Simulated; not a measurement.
What a trial cell of CaPt₃ relaxes into

The calculation used DFT PBE, scalar-relativistic, plane waves, PAW.

CaPt₃ was placed on the A15 structure type (Pm-3n, No. 223), with Ca in place of Si, Pt in place of Cr, at a guessed volume.

Input of the last, converged step (default PAW datasets):

```yaml
crystal:
  lattice:
    - [5.2790738864, 0.0, 0.0]
    - [0.0, 5.2790738864, 0.0]
    - [0.0, 0.0, 5.2790738864]
  atoms:
    - { symbol: Ca, position: [0.0, 0.0, 0.0] }
    - { symbol: Ca, position: [0.5, 0.5, 0.5] }
    - { symbol: Pt, position: [0.0, 0.5, 0.25] }
    - { symbol: Pt, position: [0.0, 0.5, 0.75] }
    - { symbol: Pt, position: [0.25, 0.0, 0.5] }
    - { symbol: Pt, position: [0.75, 0.0, 0.5] }
    - { symbol: Pt, position: [0.5, 0.75, 0.0] }
    - { symbol: Pt, position: [0.5, 0.25, 0.0] }
basis:
  ecutwfc: 420
kpoints:
  mp_grid: { grid: [8, 8, 8] }
hamiltonian:
  xc: pbe
scf:
  occupations: { method: gaussian, width: 0.1 }
output:
  forces: true
  stress: true
  eigenvalues: true
  write_density: true
  write_potential: true
  elf: true
  volumetric_format: npy
relax:
  adjacent_minimum: "off"
  f_tol: 0.01
  max_steps: 80
  cell: { stress_tol: 0.05 }
```

Launched as:

```bash
dft run input.yaml --threads 1 --pin off --max-ram 2560MiB --backend cpu --events-out ev --progress --plain --runs-dir out
```

Time: 57 s on 1 thread of Arm Neoverse V1, on a shared host, peak memory 0.56 GiB.

The program printed at the end:

```
SCF converged after 6 iterations
Free energy (F): -78773.333794 eV
Harris-Foulkes:  -78773.333794 eV  (|F-HF|=0.00e0)
Internal energy: -78773.260618 eV  (E = F + TS)
E sigma→0 (E₀):  -78773.297206 eV
Entropy (-TS):   -0.073176 eV (-9.147 meV/atom)
Fermi energy:    16.163555 eV
--- Per-component energies (eV) ---
  E_band       = -1498.601248
  E_kinetic    = 4392.326796
  E_local      = -12255.608506  (includes V_loc(G=0)·N_el)
  E_nonlocal   = 1333.886125
  E_hartree    = 4527.849013
  E_xc         = -1844.301204
  E_vxc        = -2157.718893  (∫ρ·V_xc dr)
  E_paw        = -58444.823339  (= ΣΔE_a)
  E_vpaw       = -1867.186104  (= ΣTr[D̂ρ^β])
  E_aug_tail   = 0.001186  (compensation charges beyond the density's cutoff)
  E_ewald      = -16482.590689
  E_smearing   = -0.073176  (= −TS)
  E_closure    = 0.000000  (closes the sum)
  Σ components = -78773.333794   (vs F -78773.333794, Δ=0.00e0)
--- Forces (eV/Å), atoms counted from 1 ---
  atom   1  Ca     0.00000000     0.00000000     0.00000000
  atom   2  Ca     0.00000000     0.00000000     0.00000000
  atom   3  Pt     0.00000000     0.00000000     0.00000000
  atom   4  Pt     0.00000000     0.00000000     0.00000000
  atom   5  Pt     0.00000000     0.00000000     0.00000000
  atom   6  Pt     0.00000000     0.00000000     0.00000000
  atom   7  Pt     0.00000000     0.00000000     0.00000000
  atom   8  Pt     0.00000000     0.00000000     0.00000000
  max |Σ_I F_I| component: 2.31e-17 eV/Å
--- Stress (GPa, compression-positive) ---
       -0.044708       0.000000       0.000000
        0.000000      -0.044708       0.000000
        0.000000       0.000000      -0.044708
  P = ⅓ Tr σ = -0.0447 GPa (-0.447 kbar)
--- Relaxed structure (1 steps of the walk, 1 accepted, 1 SCFs on fresh bases) ---
  F+E_penalty+E_count = -78773.33379411 eV   max|allowed force component| = 3.412e-17 eV/Å   (the final SCF, on the basis selected at the relaxed cell)
  cell:  # Å, volume = 147.1205 Å³
    - [5.279074, 0.0, 0.0]
    - [0.0, 5.279074, 0.0]
    - [0.0, 0.0, 5.279074]
  atoms:
    - { symbol: Ca, position: [0.0, 0.0, 0.0] }
    - { symbol: Ca, position: [0.5, 0.5, 0.5] }
    - { symbol: Pt, position: [0.0, 0.5, 0.25] }
    - { symbol: Pt, position: [0.0, 0.5, 0.75] }
    - { symbol: Pt, position: [0.25, 0.0, 0.5] }
    - { symbol: Pt, position: [0.75, 0.0, 0.5] }
    - { symbol: Pt, position: [0.5, 0.75, 0.0] }
    - { symbol: Pt, position: [0.5, 0.25, 0.0] }
```

Absolute energies hang on the potentials; compare differences alone.

The result has space group Pm-3n (No. 223). Ca is coordinated by 12 Pt at 2.95 Å; around Pt lie 2 Pt at 2.64 Å, 4 Ca at 2.95 Å and 8 Pt at 3.23 Å.

Against the elements it lies at -0.18 eV/atom. Formation energies are uncorrected and refer to the elements' standard structures at the same level.

The k mesh leaves about 4 meV/atom of noise in metals. Spin–orbit coupling is left out.

Symmetry constrained the relaxation, so the result can be a saddle point.